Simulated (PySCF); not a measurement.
Isomers of C8H6, one GFN2-xTB conformer each. Single-point energies are computed at PBE0/pcSseg-1 (PySCF, gas phase, no added dispersion term), electronic only.

```tsv
SMILES	GFN2-xTB relative energy (kJ/mol)
C#CC1=CC(=C)C=C1	129.6
C#Cc1ccccc1	0.0
C#CC1=C(C#C)CC1	252.6
```

Question: What does PBE0/pcSseg-1 give for the same structures?

Answer: 
```tsv
SMILES	PBE0/pcSseg-1 E (Eh)	PBE0/pcSseg-1 (kJ/mol)	GFN2-xTB (kJ/mol)	point group
C#Cc1ccccc1	-307.97993	0.0	0.0	C2v
C#CC1=CC(=C)C=C1	-307.92546	143.0	129.6	Cs
C#CC1=C(C#C)CC1	-307.86071	313.0	252.6	C2v
```

Both levels put the same isomer lowest; measured from each level's own lowest isomer, the values differ by up to 60.4 kJ/mol (C#CC1=C(C#C)CC1: 252.6 against 313.0). As drawn, the lowest has an aromatic ring, which the highest lacks; the highest has a four-membered ring and a C=C bond outside aromatic rings, which the lowest lacks.

Question: Which frontier levels, dipoles and rotational constants go with these structures?

Answer: 
```csv
SMILES,"HOMO (eV, PBE0/pcSseg-1)",LUMO (eV),dipole (D),"A, B, C (MHz)"
C#Cc1ccccc1,-6.93,-1.02,0.69,"5752, 1557, 1225"
C#CC1=CC(=C)C=C1,-6.42,-2.30,1.24,"6660, 1349, 1122"
C#CC1=C(C#C)CC1,-6.59,-1.55,0.55,"2810, 1819, 1120"
```

Cost: 3 timed runs behind this (PBE0/pcSseg-1 NMR shielding; inputs of 14 atoms) took 14 to 31 s of wall time each, on one thread of Arm Neoverse V1 or Arm Neoverse V2 (where recorded). Some hosts were shared, so the times are rough.
